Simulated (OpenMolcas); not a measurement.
# [CF3]− (SMILES F[C-](F)F) at HF/3-21G

Wanted: an optimisation with harmonic vibrations of [CF3]−. 

The results are computed with OpenMolcas 26.06.

1 further run of the same task is left out (set aside as unsound or not needed).

## Step 1: Starting point

[CF3]− has 4 atoms, charge -1, and is taken as a singlet. SMILES: `F[C-](F)F`. The coordinates come from a PBE0-D4/def2-TZVPD relaxation. The run starts from this shape.

Bond lengths: F1–C2 1.420 Å, C2–F3 1.420 Å, C2–F4 1.420 Å. Angles: F1–C2–F3 100.0°, F1–C2–F4 100.0°, F3–C2–F4 100.0°.

## Step 2: An optimisation with harmonic vibrations at HF/3-21G

Contents of geom.xyz:

```xyz
4

F     -1.222100     0.038800     0.331900
C     -0.066700    -0.100500    -0.481500
F      0.670200    -1.034400     0.293700
F      0.618700     1.096100    -0.144200
```

Contents of run.inp:

```
&GATEWAY
 BasLib = $CurrDir
 Coord = geom.xyz
 Basis = 3-21G
 Group = NoSym
>>> EXPORT MOLCAS_MAXITER=50
>>> Do While

&SEWARD

&SCF
 Charge = -1
 PrOrbitals = 0

&SLAPAF
>>> EndDo
>>> COPY $Project.Opt.xyz $CurrDir/final.xyz
>>> COPY $Project.slapaf.h5 $CurrDir/final.slapaf.h5

&MCKINLEY

&MCLR
 Thermochemistry
 3
 1.0
 298.15
 End of PT
```

The basis set 3-21G is read from a file made from the Basis Set Exchange's data (not shown).

Started as:

```sh
$ export MOLCAS_MEM=1860
$ pymolcas run.inp > run.log
```

What it wrote:

```text
--- Start Module: gateway ---
[...]
--- Stop Module: gateway /rc=_RC_ALL_IS_WELL_ ---
[...]
      Basis functions           36
[...]
       Convergence after  12 Iterations
[...]
::    Total SCF energy                               -334.3152946340
[...]
 *              Molecular gradients               *
 **************************************************
  Irreducible representation: a
 ------------------------------------------------------------------------------------------
                              X                       Y                       Z
 ------------------------------------------------------------------------------------------
  F1                8.90880355364310E-03   -1.54877019090893E-03   -8.62898086851516E-03
  C2                3.05494565572517E-03    4.63927607648928E-03    2.17956392361565E-02
  F3               -6.15120994601703E-03    6.97302257834842E-03   -8.31191215540272E-03
  F4               -5.81253926333947E-03   -1.00635284639488E-02   -4.85474621224663E-03
 ------------------------------------------------------------------------------------------
[...]
 Geometry is converged in   4 iterations to a Minimum Structure
*****************************************************************************************************************
*****************************************************************************************************************
++ Geometry section
********************************************************************************
  Geometrical information of the final structure
********************************************************************************
  NOTE: on convergence the final predicted structure will be printed here.
  This is not identical to the structure printed in the head of the output.
 *********************************************************
[...]
       Convergence after   2 Iterations
[...]
::    Total SCF energy                               -334.3159908301
[...]
      Total spin, S                                     0.0000000000
[...]
      Total electronic charge=   34.000000
      Total            charge=   -1.000000
[...]
      Dipole Moment (debye):
      Origin of the operator (angstrom)=    0.0070    0.0105    0.0503
                   X=  1.0687E-01               Y=  1.6106E-01               Z=  7.7050E-01           Total=  7.9437E-01
      Center of Charge (angstrom)
[...]
--- Start Module: mclr ---
[...]
     Frequency:        i1.42     i1.41      0.01      0.02      0.05      1.44
[...]
     Frequency:       474.21    474.21    644.77    955.90    955.96   1135.16
[...]
--- Stop Module: mclr /rc=_RC_ALL_IS_WELL_ ---
--- Start Module: mclr ---
[...]
        Frequency:          644.77 cm-1
      ---------------------------------
[...]
        Frequency:          955.90 cm-1
      ---------------------------------
[...]
        Frequency:          955.96 cm-1
      ---------------------------------
[...]
        Frequency:         1135.16 cm-1
      ---------------------------------
[...]
--- Stop Module: mclr /rc=_RC_ALL_IS_WELL_ ---
[...]
```

Wall time 13 s (1 thread of Intel Xeon Platinum 8259CL at 2.50GHz (Skylake/Cascade Lake), shared host); peak memory 0.38 GiB.

## Step 3: What came out

At HF/3-21G:

| quantity | value |
| --- | --- |
| total energy | -334.31599 Eh |
| HOMO energy | -2.84 eV |
| LUMO energy | 16.81 eV |
| HOMO–LUMO gap (to an unbound level, set by the basis) | 19.65 eV |
| lowest harmonic wavenumber | 474 cm⁻¹ |
| highest harmonic wavenumber | 1135 cm⁻¹ |
| zero-point energy | 27.8 kJ/mol |
| ideal-gas entropy at 298.15 K and 1 atm (symmetry number 3 as used) | 62.4 cal/(mol K) |

What this shows: At the final geometry: Bond lengths: F1–C2 1.438 Å, C2–F3 1.438 Å, C2–F4 1.438 Å. Angles: F1–C2–F3 99.3°, F1–C2–F4 99.3°, F3–C2–F4 99.3°. All 6 modes are real, so the shape is a minimum at this level. Mulliken charges run from -0.53 on F1 to +0.60 on C2.
